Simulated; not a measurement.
Born–Oppenheimer molecular dynamics of F2H2Si (5 atoms, charge 0, multiplicity 1). It starts from a relaxed structure.

These are results of RKS PBE/def2-SVP, not measurements.

```yaml
ensemble: NVE (velocity Verlet)
time_step: 0.5 fs
steps_asked: 500
starting_velocities_drawn_for: 500 K
seed: 332692
```

First frame:

```xyz
5
Properties=species:S:1:pos:R:3
Si -0.025 0.000 -0.017
F -0.002 0.000 1.609
F 1.517 0.000 -0.537
H -0.683 1.257 -0.483
H -0.683 -1.257 -0.483
```

Task: What does the run give?

Result: All steps were run.

```
steps done                                               : 500
time covered                                             : 250 fs
mean temperature over the second half                    : 238 K
spread of the potential energy over the second half      : 7.4 meV per atom
mean potential energy of the second half above the start : 20.4 meV per atom
```

The conserved energy stayed within 0.044 meV per atom of its start (net change 0.042 meV per atom), so the integration is sound. The temperature averaged 0.48 of the 500 K drawn at the start: a run that starts near a minimum puts about half its kinetic energy into the potential. A run of 0.25 ps of so small a system gives no equilibrium averages.

Task: What happens to the structure?

Result: The same pairs are bonded in the first frame and the last. Pairs count as bonded within 1.25 times the sum of covalent radii (0.12 Å more for H–H). Another seed would give other details.

Task: How do temperature and energy run in time?

Result: 
```
time (fs)  T (K)  potential energy less start (eV)  conserved less start (meV/atom)
      0.0    500                             0.000                             0.00
     20.5    209                             0.113                             0.02
     41.0    191                             0.120                             0.04
     61.5    213                             0.112                             0.04
     82.0    102                             0.155                             0.02
    102.5    339                             0.062                             0.02
    123.0    327                             0.067                             0.03
    143.5    186                             0.122                             0.03
    164.0    345                             0.060                             0.02
    184.5    133                             0.142                             0.03
    205.0    177                             0.125                             0.03
    225.5    303                             0.076                             0.03
    246.0    116                             0.149                             0.02
```

Time of the run: 8.4 min on 1 thread of Arm Neoverse V1, on a shared host, peak memory 0.094 GiB.
